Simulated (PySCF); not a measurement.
# BHSCl (SMILES S[B]Cl) at U-r2SCAN/STO-6G

Aim: the energy change on altering one bond length of BHSCl at U-r2SCAN/STO-6G, from 2 runs. The job is set up through a Python script.

The results are computed with PySCF 2.14.0.

9 further runs of the same task are left out: 9 set aside as unsound or not needed.

## 1. Starting point

BHSCl has 4 atoms, charge 0, and is taken as a doublet. As SMILES, `S[B]Cl`. The shape is that of a PBE0-D4/def2-TZVP optimisation.

Bond lengths: S1–B2 1.766 Å, B2–Cl3 1.722 Å, S1–H4 1.344 Å. Angles: S1–B2–Cl3 124.8°, B2–S1–H4 96.3°.

## 2. A single-point energy at U-r2SCAN/STO-6G

run.py reads:

```python
from pyscf import gto, dft

mol = gto.M(
    atom='S 0.566400 -0.789100 0.531400; B -0.299600 0.475700 -0.345800; Cl -2.014100 0.616000 -0.427300; H 1.802900 -0.362900 0.221400',
    basis='sto-6g',
    verbose=3,
    charge=0,
    spin=1,
    max_memory=1860,
)

myscf = dft.UKS(mol, xc='r2scan')
myscf.grids.level = 5
myscf.conv_tol = 1e-10
myscf.kernel()
if not myscf.converged:
    myscf = myscf.newton().run(myscf.mo_coeff, myscf.mo_occ)

e_final = myscf.e_tot
print('E(%s) = %.9f' % ('R2SCAN', e_final))
```

Launch:

```console
$ OMP_NUM_THREADS=1 python run.py
```

What it wrote:

```text
WARN: HOMO -0.122190111346086 >= LUMO -0.122190111346088

converged SCF energy = -880.761781522482  <S^2> = 0.75896061  2S+1 = 2.0089406
E(R2SCAN) = -880.761781522
```

Wall time 8.7 s (1 thread of Arm Neoverse V1, shared host); peak memory 0.23 GiB.

## 3. The distorted shape

run.py reads:

```python
from pyscf import gto, dft

system = gto.M(
    atom='''
S    0.999415  -1.421522   0.970015
B   -0.299600   0.475700  -0.345800
Cl  -2.014100   0.616000  -0.427300
H    2.235915  -0.995322   0.660015
''',
    charge=0,
    max_memory=1860,
    spin=1,
    basis='sto-6g',
    verbose=3,
)

myscf = dft.UKS(system, xc='r2scan')
myscf.conv_tol = 1e-10
myscf.grids.level = 5
myscf.kernel()
if not myscf.converged:
    myscf = myscf.newton().run(myscf.mo_coeff, myscf.mo_occ)

e_tot = myscf.e_tot
print('E(%s) = %.9f' % ('R2SCAN', e_tot))
```

Launch:

```console
$ OMP_NUM_THREADS=1 python run.py
```

What it wrote:

```text
converged SCF energy = -880.622793107336  <S^2> = 0.80599349  2S+1 = 2.0552309
E(R2SCAN) = -880.622793107
```

Run time: 11 s. Hardware: 1 thread of Arm Neoverse V1, shared host; peak memory 0.23 GiB.

## 4. Outcome

Level: U-r2SCAN/STO-6G.

```
                                                         quantity          value
                                        first shape: total energy  -880.76178 Eh
                                       first shape: dipole moment         2.45 D
                  first shape: HOMO energy (highest over α and β)       -2.47 eV
                   first shape: LUMO energy (lowest over α and β)        0.98 eV
                                                first shape: ⟨S²⟩          0.759
                                    distorted shape: total energy  -880.62279 Eh
                                   distorted shape: dipole moment         1.03 D
              distorted shape: HOMO energy (highest over α and β)       -2.05 eV
               distorted shape: LUMO energy (lowest over α and β)       -0.70 eV
                                            distorted shape: ⟨S²⟩          0.806
energy change with the S1–B2 bond stretched from 1.766 to 2.649 Å       3.782 eV
```

What this shows: With the S1–B2 bond stretched from 1.766 to 2.649 Å the energy rises by 3.78 eV (87 kcal/mol). The first shape isn't relaxed at this level, so the change isn't measured from a minimum. The minimal basis adds a large error of its own. Mulliken charges (distorted shape) run from -0.14 on Cl3 to +0.16 on B2.
